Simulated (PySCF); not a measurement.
Consider 1,3,5-trioxane, `C1OCOCO1` (C3H6O3). Coordinates in Å; atoms count from 1 in this order:
```
C     1.2245    0.4456    0.3069
O     0.2576    1.4452    0.1352
C    -0.9855    0.8878   -0.1914
O    -0.8216   -0.2939   -0.9131
C    -0.2303   -1.2868   -0.1239
O     0.6467   -0.7204    0.8086
H     1.9582    0.8004    1.0434
H     1.7369    0.2400   -0.6565
H    -1.5256    1.5995   -0.8308
H    -1.5742    0.6985    0.7310
H     0.2924   -1.9676   -0.8222
H    -0.9808   -1.8533    0.4589
```

Energies: ωB97X-D3(BJ)/ma-def2-TZVP (PySCF, density fitting, integration grid level 2) on PBE0-D3(BJ)/def2-SVP structures. The prefix ma- adds one diffuse s and one diffuse p function on all atoms but H. ωB97X-D3(BJ) is ωB97X-V with D3(BJ) in place of VV10. Zero-point and thermal terms (298.15 K, 1 bar) come from unscaled PBE0-D3(BJ)/def2-SVP harmonic frequencies, with soft modes damped to free rotors in the entropy.

Q: What are the vertical and the adiabatic ionisation energy for forming the radical cation?

A: 10.15 eV vertical and 9.74 eV adiabatic, the latter with zero-point energy.

Q: What oxidation potential follows in DMSO (IEF-PCM), given that Fc+/Fc comes at 4.53 V absolute with this functional and basis?

A: In the gas phase ΔG of oxidation is 9.688 eV, and solvation is -20.5 kJ/mol for the parent and -257.5 kJ/mol for the product, so the absolute potential is 7.23 V, or 2.70 V against Fc+/Fc. Fc+/Fc in DMSO, 4.53 V, is ωB97X-D3(BJ)/ma-def2-TZVP on PBE0-D3(BJ)/def2-SVP structures with GFN2-xTB thermal terms. Benchmark calculations put it near 5.0 V in acetonitrile and DMSO, so it is about 0.5 V low, and the value against it can read up to that much too high. The solvent is electrostatics only, on gas-phase structures; the absolute scale refers to an electron at rest in vacuum.

Q: How far is −ε(HOMO) from the vertical value by ΔSCF?

A: −ε(HOMO) = 10.13 eV, which is 0.02 eV below the ΔSCF value.

The PySCF run behind this (12 atoms in its input) needed 15 min of wall time on one thread of Arm Neoverse V1, with a peak memory of 1.2 GiB. The host was shared with other jobs.
